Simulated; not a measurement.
Species: Co, charge 0, quartet.

Total energies in hartree. Radicals and triplets start from unrestricted determinants; spin-orbit coupling is neglected. The -DK rows use spin-free X2C, correlate 3s3p of the metal (1s2s2p frozen) and give its partners the cc-pVXZ-DK valence sets. Open-shell metal atoms are single determinants, not pure terms.

```csv
species,HF/cc-pwCVTZ-DK,CCSD(T)/cc-pwCVTZ-DK,HF/cc-pwCVQZ-DK,CCSD(T)/cc-pwCVQZ-DK,CCSDT(Q)/cc-pwCVTZ-DK
1: Co (quartet),-1391.88766,-1392.58623,-1391.89094,-1392.63350,-1392.58624
2: Co+ (triplet),-1391.58264,-1392.29381,-1391.58607,-1392.34261,-1392.29323
```

Problem. Work out the first ionisation energy (Co+ (triplet) against Co (quartet)) in eV: take Hartree-Fock from cc-pwCVQZ-DK, extrapolate the CCSD(T) correlation energy as X^-3 (X = 3, 4), and add CCSDT(Q) - CCSD(T) in cc-pwCVTZ-DK. 1 hartree = 27.211 eV.

Solution. 
Species 1: correlation (64·(-0.74256) - 27·(-0.69857))/37 = -0.77466; step -0.00001; E1 = -1391.89094 + (-0.77466) + (-0.00001) = -1392.66561
Species 2: correlation (64·(-0.75654) - 27·(-0.71117))/37 = -0.78965; step +0.00058; E2 = -1391.58607 + (-0.78965) + (+0.00058) = -1392.37514
-1·E1 +1·E2 = 0.29047 hartree = 7.90 eV. Measured: 7.88 eV (NIST values in pymatgen's periodic table), between the lowest fine-structure levels. The composite differs from it by +0.02 eV; spin-orbit terms and the partners' cores are not in it.
